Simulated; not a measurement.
Someone proposes this structure and relaxes it. HN, multiplicity 3.

```xyz
2

N      0.5021     0.0106    -0.0207
H     -0.5021    -0.0106     0.0207
```
Charge 0, spin multiplicity 3.

**Question.** Describe the outcome of relaxing it with r2SCAN/def2-TZVP, unrestricted.

**Answer.** After 5 energy evaluations the energy has fallen by 0.027 eV and the intended bonds are there. The end point (C∞v): minimum.

Final geometry:
Distances (Å): N1–H2 1.043.

No other multiplicity that converged ends lower. At the end point <S²> = 2.01. Bonds are judged by distance (1.2 times the sum of covalent radii, 1.32 for bridging hydrogen, 1.5 where pieces are held stiffly; atoms across a flat four-ring of two O, N, S or halogen bridges, and doubly bridged s-block atoms, are not joined).
